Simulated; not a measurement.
Born–Oppenheimer molecular dynamics of C₃H₄ (7 atoms, charge 0, multiplicity 1). It starts from a relaxed structure.

Computed with an electronic-structure code, RKS BLYP/6-31G.

```
ensemble                      : NVE (velocity Verlet)
time step                     : 0.25 fs
steps asked                   : 100
starting velocities drawn for : 200 K
seed                          : 878267
```

First frame:

```xyz
7
Properties=species:S:1:pos:R:3
C -1.365 -0.693 -0.813
C -0.396 -0.211 -0.244
C 0.768 0.368 0.439
H -2.213 -1.114 -1.312
H 1.289 1.103 -0.200
H 0.475 0.888 1.369
H 1.504 -0.409 0.715
```

Question: What does the run give?

Answer: All steps were run.

```
steps done                                               : 100
time covered                                             : 25 fs
mean temperature over the second half                    : 97 K
spread of the potential energy over the second half      : 3.9 meV per atom
mean potential energy of the second half above the start : 9.6 meV per atom
```

The conserved energy stayed within 0.048 meV per atom of its start (net change 0.034 meV per atom), so the integration is sound. A run of 0.025 ps of so small a system gives no equilibrium averages. Limits of this set-up: no polarisation functions.

Question: What happens to the structure?

Answer: The same pairs are bonded in the first frame and the last. Pairs count as bonded within 1.25 times the sum of covalent radii (0.12 Å more for H–H). The details hang on the random start.

Question: How do temperature and energy run in time?

Answer: 
```json
{"time (fs)": "0.0", "T (K)": "200", "potential energy less start (eV)": "0.000", "conserved less start (meV/atom)": "0.00"}
{"time (fs)": "2.0", "T (K)": "98", "potential energy less start (eV)": "0.066", "conserved less start (meV/atom)": "0.04"}
{"time (fs)": "4.0", "T (K)": "62", "potential energy less start (eV)": "0.089", "conserved less start (meV/atom)": "0.04"}
{"time (fs)": "6.0", "T (K)": "131", "potential energy less start (eV)": "0.045", "conserved less start (meV/atom)": "0.01"}
{"time (fs)": "8.0", "T (K)": "107", "potential energy less start (eV)": "0.060", "conserved less start (meV/atom)": "0.03"}
{"time (fs)": "10.0", "T (K)": "96", "potential energy less start (eV)": "0.067", "conserved less start (meV/atom)": "0.02"}
{"time (fs)": "12.0", "T (K)": "53", "potential energy less start (eV)": "0.095", "conserved less start (meV/atom)": "0.03"}
{"time (fs)": "14.0", "T (K)": "74", "potential energy less start (eV)": "0.082", "conserved less start (meV/atom)": "0.03"}
{"time (fs)": "16.0", "T (K)": "131", "potential energy less start (eV)": "0.044", "conserved less start (meV/atom)": "0.01"}
{"time (fs)": "18.0", "T (K)": "65", "potential energy less start (eV)": "0.087", "conserved less start (meV/atom)": "0.03"}
{"time (fs)": "20.0", "T (K)": "42", "potential energy less start (eV)": "0.103", "conserved less start (meV/atom)": "0.04"}
{"time (fs)": "22.0", "T (K)": "148", "potential energy less start (eV)": "0.034", "conserved less start (meV/atom)": "0.01"}
{"time (fs)": "24.0", "T (K)": "140", "potential energy less start (eV)": "0.039", "conserved less start (meV/atom)": "0.02"}
```

Run time: 57 s on 1 CPU thread of a shared host.
